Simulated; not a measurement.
# Computed against measured: atomisation enthalpy at 298 K

6 molecules with oxygen; the atomisation enthalpy at 298 K in kJ/mol, computed less measured. Shapes, held fixed at every level: PBE0-D4/def2-TZVP. Flexible molecules stand in one conformer, not always the lowest. Thermal terms are harmonic and unscaled (PBE0-D4/def2-TZVP); the spin-orbit lowering of the free atoms is taken from their spectra. Programs: an electronic-structure code. Measured values: Active Thermochemical Tables, CRC Handbook of Chemistry and Physics.

Levels: A = BHLYP-D4/def2-TZVPP; B = CCSD(T)/def2-SVP; C = CCSD/def2-TZVPP.

| molecule | from tabulated heats | A | B | C |
| --- | --- | --- | --- | --- |
| CH4O (methanol) | 2039 | -75 | -117 | -78 |
| C2H4O (oxirane) | 2608 | -111 | -137 | -119 |
| C3H2O3 (vinylene carbonate) | 3753 | -264 | -222 | -257 |
| C2H6O (SMILES COC) | 3175 | -95 | -152 | -118 |
| C3H8O (methoxyethane) | 4360 | -119 | -193 | -157 |
| C4H9NO (SMILES CC(C)C(N)=O) | 5834 | -185 | -276 | -254 |

(1) Which level does best on this set, which worst, and which err to one side?

Results:

(1) 
```tsv
level	kind	mean error	mean absolute error	worst case
BHLYP-D4/def2-TZVPP	global hybrid	-141.5	141.5	C3H2O3
CCSD(T)/def2-SVP	coupled cluster or CI	-182.8	182.8	C4H9NO
CCSD/def2-TZVPP	coupled cluster or CI	-163.8	163.8	C3H2O3
```

On this set BHLYP-D4/def2-TZVPP has the smallest mean absolute error and CCSD(T)/def2-SVP the largest. BHLYP-D4/def2-TZVPP is too low in 6 of 6; CCSD(T)/def2-SVP is too low in 6 of 6; CCSD/def2-TZVPP is too low in 6 of 6. For CCSD(T)/def2-SVP the error grows with the size of the molecule. Correlated wave functions converge slowly with the basis. CCSD also lacks the triples, which bind further. The set is small.

Run times: 24 timed runs behind this (inputs of 6 to 15 atoms) took 0.55 s to 5.2 min of wall time each (median 6.5 s), on 2 to 4 threads of various AMD EPYC and Arm Neoverse processors (where recorded), plus one NVIDIA H100 GPU for 4 of the runs. Some hosts and some GPUs were shared with other jobs. The program was a development build.
